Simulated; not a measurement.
Input: A basis named .json is the Basis Set Exchange file of that set.

Input:
```yaml
crystal:
  periodic: [false, false, false]
  atoms:
    - {symbol: C, position_ang: [0.90052546, -0.56668612, 0.03712340]}
    - {symbol: C, position_ang: [2.39178388, -0.21072444, 0.02785972]}
    - {symbol: C, position_ang: [0.08456244, 0.71356583, 0.13061417]}
    - {symbol: H, position_ang: [0.69681967, -1.19993557, 0.91006203]}
    - {symbol: H, position_ang: [0.69360926, -1.20636106, -0.84731521]}
    - {symbol: H, position_ang: [3.02621860, -1.10472435, -0.00015858]}
    - {symbol: Cl, position_ang: [-1.77223671, 0.11251524, -0.02631381]}
    - {symbol: H, position_ang: [2.63936733, 0.39901487, -0.84795219]}
    - {symbol: H, position_ang: [2.64612132, 0.37695155, 0.91395249]}
    - {symbol: H, position_ang: [0.16465716, 1.20536388, -0.85483764]}
basis:
  gaussian:
    orbitals: aug-cc-pV_D+d_Z.json
total_charge: -1
magnetization: {spin_polarized: false}
correlation: {method: ccsd_t, electrons: outside_noble_gas}
```

**Question.** What final total energy does it print?

**Answer.** -577.24447 Eh (CCSD(T)/aug-cc-pV(D+d)Z). The basis has 155 functions. The run takes about 90 core-seconds (a rough figure).
